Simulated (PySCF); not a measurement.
PySCF input:

```python
from pyscf import gto, scf, dft

mol = gto.M(
    atom='''
    Si   -0.00000000   -0.00000000   -1.13393692
    Si    0.00000000    0.00000000    1.13393692
    ''',
    basis='def2-tzvpd',
    charge=0,
    spin=2,
    symmetry='D2h',
    verbose=4,
)

mf = dft.UKS(mol, xc='m06l').density_fit(auxbasis='def2-universal-jkfit')
mf.grids.level = 4
mf.conv_tol = 1e-9
mf.max_cycle = 100
mf.max_memory = 1500
mf.kernel()
if not mf.converged:
    mf = mf.newton()
    mf.kernel(mf.make_rdm1())
mf.analyze()
```

Question: Predict the final energy.

Answer: -578.84411 Eh (M06-L/def2-TZVPD).
